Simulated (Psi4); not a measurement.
# UHF/STO-3G run of AlNH3S (SMILES [NH2][Al][SH])

Aim: the energy change on altering one bond length of AlNH3S at UHF/STO-3G, from 2 runs. 

Program for the calculation: Psi4 1.11.

## Step 1: The system as given

The species is AlNH3S (6 atoms), meant as a doublet with charge 0. As SMILES, `[NH2][Al][SH]`. Geometry: relaxed at PBE0-D4/def2-TZVP. This is one conformer, not always the lowest.

Bond lengths: N1–Al2 1.770 Å, Al2–S3 2.208 Å, N1–H4 1.009 Å, N1–H5 1.007 Å, S3–H6 1.343 Å. Angles: N1–Al2–S3 115.8°, Al2–N1–H4 125.1°, Al2–N1–H5 124.5°, Al2–S3–H6 93.4°, H4–N1–H5 110.4°.

## Step 2: The energy at UHF/STO-3G

The input, job.py:

```python
import psi4

psi4.set_memory('1600 MB')
psi4.set_num_threads(1)
psi4.core.set_output_file('alh3ns.out', False)

geom = psi4.geometry("""
0 2
N     -0.909500     0.196700    -0.977100
Al     0.142900    -0.793800     0.045400
S      1.372100     0.308200     1.511800
H     -0.980700     1.201900    -0.933300
H     -1.523300    -0.168400    -1.686700
H      1.940700    -0.808600     1.993700
units angstrom
symmetry c1
no_reorient
no_com
""")

options = {'basis': 'STO-3G', 'reference': 'uhf', 'puream': True, 'e_convergence': 1e-09, 'd_convergence': 1e-08, 'scf_type': 'pk', 'maxiter': 200}
psi4.set_options(options)

e, wfn = psi4.energy('scf', return_wfn=True)
psi4.oeprop(wfn, 'MULLIKEN_CHARGES', 'LOWDIN_CHARGES', 'MAYER_INDICES', title='SCF')
print(f'total energy {e:.8f} hartree = {e * 27.211386:.5f} eV')
for k, v in sorted(psi4.core.scalar_variables().items()):
    print(f'{k:45s} {v:18.10f}')
```

The run is started by

```console
$ python job.py
```

alh3ns.out:

```text
[...]
  Running in c1 symmetry.
[...]
  Nuclear repulsion =  122.153683006682357
[...]
  Multiplicity = 2
[...]
  Nalpha       = 20
  Nbeta        = 19
[...]
    Number of basis functions: 26
[...]
   @UHF iter   1:  -687.59579426242556   -2.14633e+00   1.17399e-02 DIIS/ADIIS
[...]
   @UHF iter  13:  -687.67936243620522   -6.82121e-13   6.65852e-09 DIIS
[...]
   @S^2 Observed:                7.554637213E-01
[...]
    Orbital Energies [Eh]
    ---------------------
    Alpha Occupied:
       1A    -90.617633     2A    -57.749947     3A    -15.173982
       4A     -8.536974     5A     -6.171221     6A     -6.167550
       7A     -6.163527     8A     -4.697078     9A     -2.927893
      10A     -2.914997    11A     -2.913947    12A     -0.995928
      13A     -0.825128    14A     -0.535020    15A     -0.493387
      16A     -0.396670    17A     -0.325675    18A     -0.279518
      19A     -0.221818    20A     -0.173455
    Alpha Virtual:
      21A      0.347859    22A      0.512047    23A      0.533829
      24A      0.613347    25A      0.804547    26A      0.819752
[...]
  @UHF Final Energy:  -687.67936243620522
   => Energetics <=
    Nuclear Repulsion Energy =            122.1536830066823569
    One-Electron Energy =               -1203.5053065402810262
    Two-Electron Energy =                 393.6722610973934593
    Total Energy =                       -687.6793624362053379
  UHF NO Occupations:
  HONO-2 :   18  A 1.9995400
  HONO-1 :   19  A 1.9978403
[...]
 Multipole Moments:
 ------------------------------------------------------------------------------------
     Multipole            Electronic (a.u.)      Nuclear  (a.u.)        Total (a.u.)
 ------------------------------------------------------------------------------------
 L = 1.  Multiply by 2.5417464519 to convert [e a0] to [Debye]
 Dipole X            :        -32.2296937           31.9014116           -0.3282821
 Dipole Y            :          6.1236473           -7.1552590           -1.0316117
 Dipole Z            :        -33.1971905           32.7168284           -0.4803621
 Magnitude           :                                                    1.1843731
[...]
  Mulliken Charges: (a.u.)
   Center  Symbol    Alpha    Beta     Spin     Total
       1     N     3.84598  3.81521  0.03077 -0.66120
       2    AL     6.53656  5.74375  0.79280  0.71969
       3     S     8.19364  8.02511  0.16853 -0.21875
       4     H     0.44773  0.42983  0.01790  0.12243
       5     H     0.43892  0.44230 -0.00339  0.11878
       6     H     0.53717  0.54379 -0.00662 -0.08096
   Total alpha = 20.00000, Total beta = 19.00000, Total charge =  0.00000
  Lowdin Charges: (a.u.)
   Center  Symbol    Alpha    Beta     Spin     Total
[...]
```

The script printed:

```text
total energy -687.67936244 hartree = -18712.70858 eV
CURRENT ENERGY                                   -687.6793624362
CURRENT REFERENCE ENERGY                         -687.6793624362
DD SOLVATION ENERGY                                 0.0000000000
HF KINETIC ENERGY                                 680.0293424578
HF POTENTIAL ENERGY                             -1367.7087048940
HF TOTAL ENERGY                                  -687.6793624362
HF VIRIAL RATIO                                     2.0112495440
NUCLEAR REPULSION ENERGY                          122.1536830067
ONE-ELECTRON ENERGY                             -1203.5053065403
PCM POLARIZATION ENERGY                             0.0000000000
PE ENERGY                                           0.0000000000
SCF ITERATION ENERGY                             -687.6793624362
SCF ITERATIONS                                     13.0000000000
SCF TOTAL ENERGY                                 -687.6793624362
TWO-ELECTRON ENERGY                               393.6722610974
```

Run time: 1.4 s. Hardware: 1 thread of Intel Xeon 6975P-C (Granite Rapids), shared host; peak memory 0.18 GiB.

## Step 3: The distorted shape, same level

The input, input.in:

```
memory 1600 MB

molecule m {
  0 2
  N     -2.172397     1.385316    -2.204116
  Al     0.142900    -0.793800     0.045400
  S      1.372100     0.308200     1.511800
  H     -2.243597     2.390516    -2.160316
  H     -2.786197     1.020216    -2.913716
  H      1.940700    -0.808600     1.993700
  symmetry c1
}

set globals {
  reference     uhf
  puream        true
  e_convergence 1e-09
  d_convergence 1e-08
  scf_type      pk
  maxiter       200
}

e_tot, wfn = energy('scf/STO-3G', return_wfn=True)
```

The run is started by

```console
$ psi4 input.in input.out -n 1
```

input.out:

```text
[...]
  Running in c1 symmetry.
[...]
  Nuclear repulsion =   96.758856054163331
[...]
  Multiplicity = 2
[...]
  Nalpha       = 20
  Nbeta        = 19
[...]
    Number of basis functions: 26
[...]
   @UHF iter   1:  -687.12789618130557   -1.95692e+00   1.71105e-02 DIIS/ADIIS
[...]
   @UHF iter  19:  -687.57923183919957   -1.13687e-12   6.12531e-09 DIIS
[...]
   @S^2 Observed:                7.568766562E-01
[...]
    Orbital Energies [Eh]
    ---------------------
    Alpha Occupied:
       1A    -90.551185     2A    -57.697720     3A    -15.338821
       4A     -8.477844     5A     -6.109703     6A     -6.107721
       7A     -6.105456     8A     -4.649157     9A     -2.863892
      10A     -2.862630    11A     -2.862401    12A     -1.127839
      13A     -0.788689    14A     -0.614796    15A     -0.458313
      16A     -0.425641    17A     -0.393504    18A     -0.311976
      19A     -0.189329    20A     -0.136324
    Alpha Virtual:
      21A      0.351366    22A      0.358879    23A      0.556900
      24A      0.585874    25A      0.606568    26A      0.717789
[...]
  @UHF Final Energy:  -687.57923183919957
   => Energetics <=
    Nuclear Repulsion Energy =             96.7588560541633314
    One-Electron Energy =               -1153.2265624203218977
    Two-Electron Energy =                 368.8884745269590439
    Total Energy =                       -687.5792318391995650
  UHF NO Occupations:
  HONO-2 :   18  A 1.9987960
  HONO-1 :   19  A 1.9977644
[...]
 Multipole Moments:
 ------------------------------------------------------------------------------------
     Multipole            Electronic (a.u.)      Nuclear  (a.u.)        Total (a.u.)
 ------------------------------------------------------------------------------------
 L = 1.  Multiply by 2.5417464519 to convert [e a0] to [Debye]
 Dipole X            :          2.2854354           -3.3423928           -1.0569574
 Dipole Y            :         -3.1981864            2.9170543           -0.2811321
 Dipole Z            :          2.0946419           -3.2751536           -1.1805117
 Magnitude           :                                                    1.6092862
[...]
```

Run time: 1.6 s. Hardware: 1 thread of Intel Xeon 6975P-C (Granite Rapids), shared host; peak memory 0.18 GiB.

## Step 4: Results

Level: UHF/STO-3G.

| quantity | value |
| --- | --- |
| first shape: total energy | -687.67936 Eh |
| first shape: dipole moment | 3.01 D |
| first shape: HOMO energy (highest over α and β) | -4.72 eV |
| first shape: LUMO energy (lowest over α and β) | 6.81 eV |
| first shape: ⟨S²⟩ | 0.755 |
| distorted shape: total energy | -687.57923 Eh |
| distorted shape: dipole moment | 4.09 D |
| distorted shape: HOMO energy (highest over α and β) | -3.71 eV |
| distorted shape: LUMO energy (lowest over α and β) | 8.56 eV |
| distorted shape: ⟨S²⟩ | 0.757 |
| energy change with the N1–Al2 bond stretched from 1.770 to 3.895 Å | 2.725 eV |

With the N1–Al2 bond stretched from 1.770 to 3.895 Å the energy rises by 2.72 eV (63 kcal/mol). The first shape isn't relaxed at this level, so the change isn't measured from a minimum. The minimal basis adds a large error of its own.
